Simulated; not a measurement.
Results of Hartree–Fock (plane waves, PAW) for CsCl-type TlCl.

Settings: plane-wave cutoff 460 eV, 8×8×8 k mesh, Fermi–Dirac smearing 0.01 eV, scalar-relativistic PAW data made under PBE.

Pressure at four volumes; x = ln(V/35.738 Å³). One pressure is withheld.

| V (Å³/atom) | x | P (GPa) |
|---|---|---|
| 33.870 | -0.0537 | ? |
| 34.761 | -0.0277 | 0.391 |
| 35.738 | 0.0000 | -0.035 |
| 37.435 | 0.0464 | -0.629 |

Pass a parabola P(x) through the three rows shown, estimate the bulk modulus and its pressure derivative near zero pressure, and predict the withheld pressure.

Slopes between the rows: (-0.035 − (0.391))/(0.0000 − (-0.0277)) = -15.38 and (-0.629 − (-0.035))/(0.0464 − (0.0000)) = -12.80 GPa. Their difference over the span 0.0741 is c = 2.58/0.0741 = 34.8 GPa, so P(x) = 0.391 + (-15.38)(x − (-0.0277)) + 34.8 (x − (-0.0277))(x − (0.0000)). At the middle row B = −dP/dx = −[-15.38 + 34.8 × 0.0277] = 14.4 GPa, and B′ = dB/dP = 2c/B = 4.8. At x = -0.0537 the parabola gives 0.839 GPa; the run gives 0.846 GPa. The Birch–Murnaghan fit to the energies at all volumes has B0 = 14.5 GPa and B′ = 5.0.

Note: the cell's volume is over a tenth larger than the measured one of this phase. Hartree–Fock leaves out electron correlation, and with it the dispersion attraction between such polarisable ions.

Spin–orbit coupling is not included; it can shift volumes and moduli of such heavy elements.
